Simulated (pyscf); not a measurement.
H₂As–InH₂ + H₂ -> H₂As–InH₂ + H₂ (four-centre exchange; singlet surface; H–In, H–H broken, H–In, H–H formed). Single points on ωB97X-D3(BJ)/def2-SVP structures (PySCF, gas phase). Energies in kcal/mol from the separated reactants.

```tsv
level	barrier	reaction energy
ωB97X-D3(BJ)/def2-TZVP	32.8	0.0
PBE/def2-TZVP	(withheld)	0.0
r²SCAN/def2-TZVP	28.4	0.0
PBE0-D3(BJ)/def2-TZVP	(withheld)	0.0
M06-2X/def2-TZVP	33.3	0.0
HF/def2-TZVP	46.0	0.0
```

Task: Some entries are withheld; supply them.

Result: 
- PBE/def2-TZVP, barrier: 27.2
- PBE0-D3(BJ)/def2-TZVP, barrier: 29.0

The functionals in the table span 6.1 kcal/mol in this barrier, from PBE to M06-2X. At the saddle there is also a short H–In contact that neither side keeps. This is the saddle that the search found; another between the same sides may lie lower. Elements up to Kr have no core potential and no relativistic terms here. Elements past Kr carry the def2 core potentials, without spin-orbit coupling.
